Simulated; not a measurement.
Born–Oppenheimer molecular dynamics of C$_{2}$H$_{7}$B (10 atoms, charge 0, multiplicity 1). It starts from a relaxed structure.

Level of theory: RHF/def2-SVP.

```json
{
 "ensemble": "NVE (velocity Verlet)",
 "time step": "0.5 fs",
 "steps asked": "250",
 "starting velocities drawn for": "500 K",
 "masses": "H 3.016 u",
 "seed": "606760"
}
```

Frames 2.5 fs apart, positions in Å, forces in eV/Å.

Velocities at 50 fs (Å/ps):

```
B 7.32 1.26 1.71
H 3.71 11.97 7.01
C 2.40 2.76 1.53
H 6.29 8.71 -6.87
H -9.02 -4.73 11.68
H 7.16 -17.04 -4.65
C -5.00 -7.69 -4.76
H -12.41 10.25 -6.28
H -6.32 0.52 -2.83
H -5.29 5.45 8.67
```

```xyz
10
Properties=species:S:1:pos:R:3:forces:R:3 time_fs=50 energy_less_start_eV=0.182 T=325
B -0.021 -0.037 -0.012 1.35 0.56 0.30
H -0.078 -0.035 1.215 0.04 -0.04 -0.50
C 1.371 0.078 -0.784 -0.16 -0.12 0.15
H 1.428 -0.840 -1.425 0.40 0.68 0.49
H 1.325 0.942 -1.478 0.03 -0.41 0.22
H 2.252 0.209 -0.126 -0.34 -0.36 -0.55
C -1.330 -0.078 -0.828 -1.52 -0.01 0.29
H -2.021 -0.724 -0.237 -0.07 0.65 -0.70
H -1.737 0.981 -0.863 0.24 -1.21 0.08
H -1.252 -0.469 -1.852 0.03 0.25 0.24
10
Properties=species:S:1:pos:R:3:forces:R:3 time_fs=52.5 energy_less_start_eV=0.128 T=377
B 0.000 -0.033 -0.007 0.12 0.34 0.17
H -0.068 -0.005 1.226 0.06 -0.05 -0.67
C 1.377 0.084 -0.780 -0.10 -1.02 0.43
H 1.447 -0.811 -1.437 0.21 0.45 0.34
H 1.303 0.929 -1.448 0.16 0.48 -0.34
H 2.267 0.164 -0.143 -0.15 -0.01 -0.32
C -1.346 -0.096 -0.838 -0.43 1.35 1.75
H -2.054 -0.694 -0.259 -0.34 0.06 -0.31
H -1.750 0.969 -0.869 0.37 -1.24 0.04
H -1.265 -0.455 -1.833 0.11 -0.37 -1.10
10
Properties=species:S:1:pos:R:3:forces:R:3 time_fs=55 energy_less_start_eV=0.136 T=369
B 0.022 -0.026 -0.001 -1.01 0.04 -0.03
H -0.058 0.023 1.225 0.10 -0.05 -0.55
C 1.382 0.085 -0.773 -0.12 -1.17 0.48
H 1.470 -0.775 -1.443 0.01 -0.11 -0.07
H 1.284 0.925 -1.425 0.26 0.99 -0.56
H 2.279 0.119 -0.166 0.17 0.32 0.05
C -1.363 -0.108 -0.840 0.94 1.54 1.86
H -2.093 -0.662 -0.286 -0.67 -0.55 0.19
H -1.756 0.934 -0.875 0.20 -0.43 -0.01
H -1.275 -0.447 -1.833 0.12 -0.57 -1.36
10
Properties=species:S:1:pos:R:3:forces:R:3 time_fs=57.5 energy_less_start_eV=0.171 T=335
B 0.038 -0.020 0.005 -1.73 -0.24 -0.26
H -0.045 0.051 1.214 0.10 -0.01 -0.18
C 1.387 0.081 -0.765 -0.14 -0.44 0.03
H 1.494 -0.741 -1.451 -0.16 -0.66 -0.53
H 1.271 0.939 -1.412 0.40 0.66 -0.18
H 2.295 0.080 -0.188 0.37 0.55 0.36
C -1.377 -0.112 -0.833 1.80 0.22 0.67
H -2.145 -0.641 -0.311 -0.51 -0.75 0.35
H -1.758 0.892 -0.880 -0.17 0.94 -0.07
H -1.284 -0.450 -1.858 0.05 -0.27 -0.19
10
Properties=species:S:1:pos:R:3:forces:R:3 time_fs=60 energy_less_start_eV=0.258 T=251
B 0.045 -0.014 0.009 -1.94 -0.45 -0.52
H -0.030 0.078 1.199 0.05 0.04 0.26
C 1.391 0.074 -0.756 0.06 0.28 -0.66
H 1.514 -0.719 -1.468 -0.32 -0.75 -0.63
H 1.266 0.966 -1.402 0.53 -0.04 0.39
H 2.317 0.051 -0.203 0.21 0.67 0.45
C -1.381 -0.116 -0.822 1.46 -1.12 -0.32
H -2.205 -0.634 -0.329 0.29 -0.45 0.12
H -1.763 0.867 -0.888 -0.34 1.73 -0.11
H -1.291 -0.459 -1.887 0.01 0.08 1.02
10
Properties=species:S:1:pos:R:3:forces:R:3 time_fs=62.5 energy_less_start_eV=0.303 T=208
B 0.041 -0.011 0.010 -1.64 -0.55 -0.64
H -0.014 0.106 1.188 -0.04 0.08 0.52
C 1.395 0.068 -0.751 0.40 0.35 -1.23
H 1.528 -0.711 -1.498 -0.44 -0.32 -0.26
H 1.271 0.992 -1.385 0.57 -0.51 0.69
H 2.342 0.036 -0.209 -0.26 0.66 0.33
C -1.379 -0.124 -0.813 0.14 -0.86 -0.74
H -2.260 -0.636 -0.345 1.17 -0.05 -0.12
H -1.774 0.875 -0.897 0.04 1.00 -0.02
H -1.298 -0.466 -1.897 0.07 0.19 1.48
10
Properties=species:S:1:pos:R:3:forces:R:3 time_fs=65 energy_less_start_eV=0.294 T=217
B 0.028 -0.012 0.008 -0.96 -0.52 -0.48
H 0.001 0.136 1.188 -0.14 0.06 0.41
C 1.401 0.065 -0.751 0.50 -0.01 -1.37
H 1.533 -0.709 -1.532 -0.47 0.19 0.23
H 1.287 1.010 -1.355 0.50 -0.54 0.59
H 2.363 0.034 -0.209 -0.69 0.53 0.16
C -1.376 -0.137 -0.807 -1.09 0.37 -0.65
H -2.293 -0.639 -0.363 1.57 0.15 -0.11
H -1.785 0.901 -0.906 0.58 -0.30 0.15
H -1.304 -0.470 -1.879 0.19 0.06 1.07
10
Properties=species:S:1:pos:R:3:forces:R:3 time_fs=67.5 energy_less_start_eV=0.261 T=248
B 0.010 -0.015 0.004 -0.10 -0.35 -0.11
H 0.013 0.167 1.195 -0.24 -0.02 0.02
C 1.409 0.060 -0.758 0.13 -0.44 -0.96
H 1.529 -0.704 -1.562 -0.35 0.43 0.47
H 1.313 1.016 -1.313 0.36 -0.15 0.19
H 2.370 0.042 -0.205 -0.83 0.29 0.09
C -1.378 -0.147 -0.805 -1.39 1.51 -0.02
H -2.295 -0.639 -0.383 1.28 0.05 0.16
H -1.784 0.922 -0.912 0.82 -1.06 0.25
H -1.306 -0.473 -1.841 0.32 -0.25 -0.08
10
Properties=species:S:1:pos:R:3:forces:R:3 time_fs=70 energy_less_start_eV=0.242 T=267
B -0.008 -0.020 -0.001 0.69 -0.11 0.22
H 0.020 0.198 1.203 -0.32 -0.13 -0.39
C 1.418 0.054 -0.770 -0.61 -0.61 -0.18
H 1.519 -0.691 -1.583 -0.14 0.32 0.34
H 1.346 1.020 -1.268 0.16 0.38 -0.29
H 2.361 0.056 -0.200 -0.61 -0.04 0.15
C -1.386 -0.150 -0.802 -0.60 2.08 0.53
H -2.272 -0.639 -0.399 0.34 -0.32 0.64
H -1.767 0.924 -0.914 0.68 -1.03 0.24
H -1.301 -0.481 -1.804 0.41 -0.55 -1.25
10
Properties=species:S:1:pos:R:3:forces:R:3 time_fs=72.5 energy_less_start_eV=0.240 T=269
B -0.023 -0.025 -0.005 1.25 0.15 0.34
H 0.021 0.226 1.203 -0.35 -0.23 -0.60
C 1.424 0.045 -0.783 -1.38 -0.16 0.56
H 1.505 -0.672 -1.599 0.11 -0.04 -0.08
H 1.383 1.032 -1.228 -0.05 0.55 -0.53
H 2.340 0.069 -0.192 -0.21 -0.39 0.28
C -1.398 -0.144 -0.798 0.77 1.42 0.06
H -2.243 -0.646 -0.402 -0.68 -0.69 1.08
H -1.738 0.906 -0.911 0.18 -0.17 0.11
H -1.289 -0.499 -1.790 0.35 -0.45 -1.22
10
Properties=species:S:1:pos:R:3:forces:R:3 time_fs=75 energy_less_start_eV=0.258 T=251
B -0.031 -0.030 -0.007 1.50 0.38 0.17
H 0.015 0.249 1.192 -0.31 -0.28 -0.51
C 1.423 0.036 -0.793 -1.75 0.74 1.00
H 1.494 -0.654 -1.615 0.28 -0.34 -0.42
H 1.418 1.053 -1.198 -0.24 0.15 -0.48
H 2.315 0.075 -0.178 0.09 -0.68 0.32
C -1.405 -0.131 -0.793 1.55 -0.73 -0.77
H -2.225 -0.665 -0.385 -0.75 -0.50 0.98
H -1.705 0.886 -0.906 -0.47 1.20 -0.10
H -1.269 -0.526 -1.799 0.10 0.04 -0.18
10
Properties=species:S:1:pos:R:3:forces:R:3 time_fs=77.5 energy_less_start_eV=0.274 T=236
B -0.031 -0.032 -0.009 1.35 0.52 -0.24
H 0.004 0.267 1.171 -0.21 -0.26 -0.18
C 1.414 0.030 -0.798 -1.44 1.33 0.94
H 1.488 -0.642 -1.639 0.32 -0.25 -0.28
H 1.449 1.077 -1.177 -0.41 -0.42 -0.30
H 2.292 0.067 -0.158 0.12 -0.84 0.17
C -1.406 -0.121 -0.792 1.23 -2.49 -0.95
H -2.221 -0.693 -0.349 0.02 0.26 0.37
H -1.681 0.888 -0.902 -0.79 1.67 -0.21
H -1.248 -0.552 -1.812 -0.18 0.49 0.67
```

Of the whole run (125 fs, mean temperature of the second half 274 K): The conserved energy stayed within 0.15 meV per atom of its start (net change 0.05 meV per atom), so the integration is sound. Over the second half the temperature averaged 0.55 of the 500 K drawn at the start: a run that starts near a minimum puts about half its kinetic energy into the potential. A run of 0.12 ps of so small a system gives no equilibrium averages.

The run took 3.9 min on 1 thread of Arm Neoverse V1, with other jobs on the host, peak memory 0.14 GiB.
